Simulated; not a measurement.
**C3H6OS: single point from an input written key by key**

Wanted for C3H6OS: a single point from an input written key by key. SMILES: OC1CCS1.

All numbers are computed with an electronic-structure code through its Python package. Level of theory: B3LYP/def2-SVP.

**1. The system**

Bond lengths: O1–C2 1.390 Å, C2–C3 1.527 Å, C3–C4 1.543 Å, C2–S5 1.803 Å, C4–S5 1.819 Å, O1–H6 1.027 Å, C2–H7 1.105 Å, C3–H8 1.169 Å, C3–H9 1.036 Å, C4–H10 1.052 Å, C4–H11 1.170 Å. Angles (14 of 20 angles, heavy atoms first): O1–C2–C3 113.2°, O1–C2–S5 110.8°, C3–C2–S5 90.3°, C2–C3–C4 94.5°, C3–C4–S5 89.2°, C2–S5–C4 77.0°, O1–C2–H7 113.8°, C3–C2–H7 112.9°, S5–C2–H7 113.7°, C2–O1–H6 103.1°, C2–C3–H8 113.1°, C2–C3–H9 117.7°, C4–C3–H8 108.9°, C4–C3–H9 114.8°.

No structure file is read: the coordinates are typed or built in the script.

**2. The script**

deck_c3h6os.py

```python
"""Run C3H6OS from an input written out key by key."""

import dft as az
import numpy as np

DECK = """
crystal:
  periodic: [false, false, false]
  atoms:
    - { symbol: O, position_ang: [-1.6635, 0.5053, -0.5894] }
    - { symbol: C, position_ang: [-0.3271, 0.8271, -0.3836] }
    - { symbol: C, position_ang: [0.6164, -0.3559, -0.5921] }
    - { symbol: C, position_ang: [0.5226, -0.8455, 0.8678] }
    - { symbol: S, position_ang: [0.0655, 0.8405, 1.3757] }
    - { symbol: H, position_ang: [-2.1596, 1.1748, 0.0106] }
    - { symbol: H, position_ang: [-0.0003, 1.7367, -0.9184] }
    - { symbol: H, position_ang: [1.7173, -0.0315, -0.8116] }
    - { symbol: H, position_ang: [0.3542, -1.0609, -1.3052] }
    - { symbol: H, position_ang: [1.3404, -1.2983, 1.3503] }
    - { symbol: H, position_ang: [-0.4003, -1.5493, 1.0163] }
basis:
  gaussian: { orbitals: def2-SVP, nuclear_model: point }
hamiltonian:
  xc: b3lyp
output:
  forces: true
"""


def main() -> None:
    session = az.Session.from_yaml(DECK)
    report = session.plan(threads=1).execute().report

    for key in ("converged", "free_energy_ev", "reference_energy_ev", "n_frozen", "n_occupied", "n_virtual"):
        print(f"{key:22s} {report[key]}")
    symbols = ["O", "C", "C", "C", "S", "H", "H", "H", "H", "H", "H"]

    print("forces (eV/A)")
    for symbol, f in zip(symbols, report["forces_ev_ang"]):
        print(f"  {symbol:2s} {f[0]:9.4f} {f[1]:9.4f} {f[2]:9.4f}")
    charges = report["charge_distribution"]
    dipole = np.array(charges["dipole_moment_e_ang"]) * 4.803205
    print("dipole (D): {:.3f} {:.3f} {:.3f}, length {:.3f}".format(*dipole, np.linalg.norm(dipole)))
    print("atom  Mulliken   Lowdin")
    for symbol, m, l in zip(symbols, charges["mulliken_charges_e"], charges["lowdin_charges_e"]):
        print(f"{symbol:4s} {m:9.3f} {l:8.3f}")


if __name__ == "__main__":
    main()
```

**3. Launch**

Launch:

```console
python deck_c3h6os.py
```

Output:

```text
converged              True
free_energy_ev         -16083.037182349755
reference_energy_ev    -16083.037182349755
n_frozen               0
n_occupied             [24, 24]
n_virtual              [80, 80]
forces (eV/A)
  O    -1.3873    1.6083    1.0411
  C     0.6552    0.3587   -0.8019
  C     2.5143    0.9863    1.5014
  C    -3.0990   -0.9034   -0.6956
  S     0.3697    0.8203    1.7025
  H     0.8452   -1.7314   -1.5348
  H    -0.2494    0.1823   -0.0024
  H    -1.8429   -0.2006    0.2883
  H    -0.8481   -1.6179   -1.9174
  H     1.5967   -0.5385    0.6871
  H     1.4455    1.0358   -0.2685
dipole (D): 0.473 -0.011 -0.293, length 0.557
atom  Mulliken   Lowdin
O       -0.280    0.068
C        0.042   -0.192
C        0.051   -0.039
C       -0.053   -0.092
S       -0.106    0.283
H        0.189    0.018
H        0.024   -0.033
H        0.037    0.032
H        0.002   -0.024
H        0.031   -0.032
H        0.063    0.012
```

Run time: 8 s. Hardware: 1 thread of Arm Neoverse N1, shared host; peak memory 0.26 GiB.

Lines on the test bed's own set-up are left out of the output.

**4. The run's own record**

The report of the run holds:

```
             item         value
SCF cycles in all            18
         orbitals           104
total energy (eV)  -16083.03718
```

**5. The command-line twin**

The engine's input of that run, saved to a file, gives the whole log.

input.yaml

```yaml
crystal:
  periodic: [false, false, false]
  atoms:
    - { symbol: O, position_ang: [-1.6635, 0.5053, -0.5894] }
    - { symbol: C, position_ang: [-0.3271, 0.8271, -0.3836] }
    - { symbol: C, position_ang: [0.6164, -0.3559, -0.5921] }
    - { symbol: C, position_ang: [0.5226, -0.8455, 0.8678] }
    - { symbol: S, position_ang: [0.0655, 0.8405, 1.3757] }
    - { symbol: H, position_ang: [-2.1596, 1.1748, 0.0106] }
    - { symbol: H, position_ang: [-0.0003, 1.7367, -0.9184] }
    - { symbol: H, position_ang: [1.7173, -0.0315, -0.8116] }
    - { symbol: H, position_ang: [0.3542, -1.0609, -1.3052] }
    - { symbol: H, position_ang: [1.3404, -1.2983, 1.3503] }
    - { symbol: H, position_ang: [-0.4003, -1.5493, 1.0163] }
basis:
  gaussian: { orbitals: def2-SVP, nuclear_model: point }
hamiltonian:
  xc: b3lyp
output:
  forces: true
```

Launch:

```console
dft run input.yaml --threads 1 --pin off --max-ram 4096MiB --backend cpu --events-out ev --progress --plain --runs-dir out
```

Output (excerpt; [...] marks lines left out):

```text
Warning: RAYON_NUM_THREADS=1 ignored (pool sized by the plan → 1); use --threads N
[...]
Functional definition: B3LYP
[...]
1040 factors; integrals over basis functions are off by at most 1.1e-3 eV
[...]
mean field -16083.03696598 eV, -591.0407070257 hartree, gradient 4.3e-5 eV, S^2 0.000000; 0 other end points of the search recorded, 0 dependent functions left out
[...]
reference -16083.03718235 eV, -591.0407149772 hartree; 24, 24 occupied and 80, 80 virtual orbitals, 1040 factors
Total energy: -16083.03718235 eV, -591.0407149772 hartree
Atom 0 at    -1.663500     0.505300    -0.589400 Å, force    -1.387335     1.608313     1.041143 eV/Å
Atom 1 at    -0.327100     0.827100    -0.383600 Å, force     0.655218     0.358737    -0.801906 eV/Å
Atom 2 at     0.616400    -0.355900    -0.592100 Å, force     2.514292     0.986313     1.501371 eV/Å
Atom 3 at     0.522600    -0.845500     0.867800 Å, force    -3.098951    -0.903377    -0.695566 eV/Å
Atom 4 at     0.065500     0.840500     1.375700 Å, force     0.369730     0.820341     1.702523 eV/Å
Atom 5 at    -2.159600     1.174800     0.010600 Å, force     0.845173    -1.731447    -1.534766 eV/Å
Atom 6 at    -0.000300     1.736700    -0.918400 Å, force    -0.249407     0.182340    -0.002357 eV/Å
Atom 7 at     1.717300    -0.031500    -0.811600 Å, force    -1.842892    -0.200626     0.288324 eV/Å
Atom 8 at     0.354200    -1.060900    -1.305200 Å, force    -0.848076    -1.617948    -1.917351 eV/Å
Atom 9 at     1.340400    -1.298300     1.350300 Å, force     1.596719    -0.538485     0.687086 eV/Å
Atom 10 at    -0.400300    -1.549300     1.016300 Å, force     1.445530     1.035838    -0.268499 eV/Å
Dipole moment:     0.098560    -0.002326    -0.061004 e Å
```

Run time: 7.7 s. Hardware: 1 thread of Arm Neoverse N1, shared host; peak memory 0.2 GiB.

Script and command line differ by 0.000 meV in the energy.

**6. Results**

| quantity | value |
| --- | --- |
| total energy | -16083.0372 eV |
| largest force | 3.302 eV/Å |
| dipole moment | 0.56 D |

What this shows: Forces reach 3.30 eV/Å, so the atoms aren't at rest. What to keep in mind:
- The geometry is a force-field or estimated start, not a minimum of this method, and the basis set is short of its limit.
- The Löwdin charges here are taken after orthogonalising the functions within each atom; they differ from plain Löwdin charges, and their signs can be unphysical.
- b3lyp holds the VWN-RPA fit, as in Gaussian; the form of ORCA and Turbomole is b3lyp5.
